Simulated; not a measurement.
The gradient vanishes at this geometry of [AlCl3]+ (point group D3h).

```xyz
4

Al     0.0003     0.0002     0.0001
Cl    -1.7771    -1.0876    -0.1938
Cl     0.1189     1.9516    -0.7471
Cl     1.6580    -0.8641     0.9409
```
Charge +1, spin multiplicity 2.

### Question
A frequency calculation with PBE/def2-TZVP, unrestricted follows. What does it show?

### Answer
Minimum. Vibrational wavenumbers (cm⁻¹): 59, 59, 152, 357, 525, 525. At this point <S²> = 0.75.
